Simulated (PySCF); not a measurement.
# One shape, several levels: C3H6O (oxetane)

Aim: a comparison of 6 runs (B3LYP/6-31G*, BHLYP/6-31G*, CAM-B3LYP/6-31G*, M06-2X/6-31G*, PBE0/6-31G*, SCS-MP2/6-31G*) of C3H6O (oxetane). 

The results are computed with PySCF 2.14.0.

1 further run of the same task is left out (set aside as unsound or not needed).

### 1 The molecule

C3H6O: 10 atoms, total charge 0, spin state singlet. As SMILES, `C1COC1`. The coordinates come from a PBE0-D4/def2-TZVP relaxation.

Bond lengths: C1–C2 1.532 Å, C2–O3 1.434 Å, C1–C4 1.532 Å, O3–C4 1.434 Å, C1–H5 1.089 Å, C1–H6 1.089 Å, C2–H7 1.095 Å, C2–H8 1.095 Å, C4–H9 1.095 Å, C4–H10 1.095 Å. Some angles: C1–C2–O3 91.9°, C2–C1–C4 84.4°, C2–O3–C4 91.7°, C1–C4–O3 91.9°, C1–C2–H7 115.7°, C1–C2–H8 115.8°, O3–C2–H7 111.7°, O3–C2–H8 111.8°, C2–C1–H5 115.3°, C2–C1–H6 115.5°.

### 2 A single-point energy at B3LYP/6-31G(d) (spherical functions) (run 1)

Contents of calc.py:

```python
# C1COC1
from pyscf import gto, dft

mol = gto.M(
    atom='''
C       -0.599130       0.517750      -0.075190
C       -0.419380      -0.997090       0.061270
O        1.008280      -0.871970       0.109830
C        0.930030       0.555770       0.001820
H       -1.025190       0.851830      -1.020120
H       -1.121860       1.003500       0.747450
H       -0.819130      -1.441330       0.978800
H       -0.745780      -1.595590      -0.795340
H        1.348230       1.052830       0.883310
H        1.443940       0.924300      -0.891830
''',
    verbose=3,
    max_memory=1860,
    charge=0,
    basis='6-31g*',
    spin=0,
)

ks = dft.RKS(mol)
ks.xc = 'b3lyp'
ks.conv_tol = 1e-10
ks.grids.level = 5
ks.kernel()
if not ks.converged:
    ks = ks.newton().run(ks.mo_coeff, ks.mo_occ)

e_tot = ks.e_tot
print(f'total energy: {e_tot:.8f} hartree')
```

Run with:

```
$ OMP_NUM_THREADS=1 python calc.py
```

Standard output:

```text
converged SCF energy = -193.101384349315
total energy: -193.10138435 hartree
```

Run time: 15 s. Hardware: 1 thread of Arm Neoverse V1, shared host; peak memory 0.35 GiB.

### 3 The energy at BHLYP/6-31G(d) (spherical functions) (run 2)

Contents of job.py:

```python
from pyscf import gto, dft

mol = gto.M(
    atom='''
C     -1.132192     0.978406    -0.142089
C     -0.792513    -1.884227     0.115784
O      1.905373    -1.647784     0.207549
C      1.757502     1.050253     0.003439
H     -1.937328     1.609725    -1.927747
H     -2.120008     1.896340     1.412476
H     -1.547931    -2.723719     1.849664
H     -1.409320    -3.015228    -1.502975
H      2.547785     1.989560     1.669214
H      2.728651     1.746674    -1.685314
''',
    basis='6-31g*',
    max_memory=1860,
    charge=0,
    verbose=3,
    unit='bohr',
)

calc0 = dft.RKS(mol, xc='bhandhlyp')
calc0.grids.level = 5
calc0.conv_tol = 1e-10
calc0.kernel()
if not calc0.converged:
    calc0 = calc0.newton().run(calc0.mo_coeff, calc0.mo_occ)

e_final = calc0.e_tot
print(f'total energy: {e_final:.8f} hartree')
```

Run with:

```
$ OMP_NUM_THREADS=1 python job.py
```

Standard output:

```text
converged SCF energy = -192.986186508296
total energy: -192.98618651 hartree
```

It took 14 s on 1 thread of Arm Neoverse V1, shared host; peak memory 0.35 GiB.

Runs 3 to 5 aren't shown in full; the table further down has their settings and results.

### 4 A single-point energy at SCS-MP2/6-31G(d) (spherical functions) (run 6)

Contents of geometry.xyz:

```xyz
10

C     -0.599130     0.517750    -0.075190
C     -0.419380    -0.997090     0.061270
O      1.008280    -0.871970     0.109830
C      0.930030     0.555770     0.001820
H     -1.025190     0.851830    -1.020120
H     -1.121860     1.003500     0.747450
H     -0.819130    -1.441330     0.978800
H     -0.745780    -1.595590    -0.795340
H      1.348230     1.052830     0.883310
H      1.443940     0.924300    -0.891830
```

Contents of run.py:

```python
# C1COC1
from pyscf import gto, scf, mp

molecule = gto.Mole()
molecule.atom = 'geometry.xyz'
molecule.verbose = 3
molecule.basis = '6-31g*'
molecule.max_memory = 1860
molecule.charge = 0
molecule.build()

myscf = scf.RHF(molecule)
myscf.conv_tol = 1e-10
myscf.kernel()
if not myscf.converged:
    myscf = myscf.newton().run(myscf.mo_coeff, myscf.mo_occ)

pt = mp.MP2(myscf, frozen=4).run()
e_final = myscf.e_tot + 1.2 * pt.e_corr_os + pt.e_corr_ss / 3
print('E = %.10f Eh' % e_final)
```

Run with:

```
$ OMP_NUM_THREADS=1 python run.py
```

Standard output:

```text
converged SCF energy = -191.907537066887
E(RMP2) = -192.4640957326  E_corr = -0.55655866571283
E(SCS-RMP2) = -192.455409258581  E_corr = -0.54787219169448
E = -192.4554092586 Eh
```

It took 1.5 s on 1 thread of Arm Neoverse V1, shared host; peak memory 0.15 GiB.

### 5 The series

```tsv
run	level	integration grid	frozen core orbitals	energy (Eh)	dipole moment (D) of the reference	HOMO energy (eV)	LUMO energy (eV)	wall time
1	B3LYP/6-31G* (spherical functions)	5	–	-193.101384	1.94	-6.55	2.47	15 s
2	BHLYP/6-31G* (spherical functions)	5	–	-192.986187	2.09	-8.45	3.78	14 s
3	CAM-B3LYP/6-31G* (spherical functions)	5	–	-193.003756	2.00	-8.25	3.88	21 s
4	M06-2X/6-31G* (spherical functions)	5	–	-193.009317	2.02	-8.47	3.63	28 s
5	PBE0/6-31G* (spherical functions)	5	–	-192.878238	1.97	-6.85	2.73	14 s
6	SCS-MP2/6-31G* (spherical functions)	–	4	-192.455409	2.28	-11.02	6.37	1.5 s
```

### 6 Summary of results

```
                                          quantity          value
                               run 6: total energy  -192.45541 Eh
       run 6: dipole moment (Hartree–Fock density)         2.28 D
        run 6: HOMO energy (Hartree–Fock orbitals)      -11.02 eV
        run 6: LUMO energy (Hartree–Fock orbitals)        6.37 eV
      run 6: HOMO–LUMO gap (Hartree–Fock orbitals)       17.40 eV
run 6: correlation energy (4 core orbitals frozen)     -547.9 mEh
```

**Reading.** Over runs 1, 2, 3, 4, 5 the dipole moment (its size) runs from 1.94 D (B3LYP/6-31G*) to 2.09 D (BHLYP/6-31G*). Over runs 1, 2, 3, 4, 5 the HOMO–LUMO gap runs from 9.02 eV (B3LYP/6-31G*) to 12.22 eV (BHLYP/6-31G*). Totals of different functionals can't be ranked against each other. All runs together took 93 s, the longest 28 s.
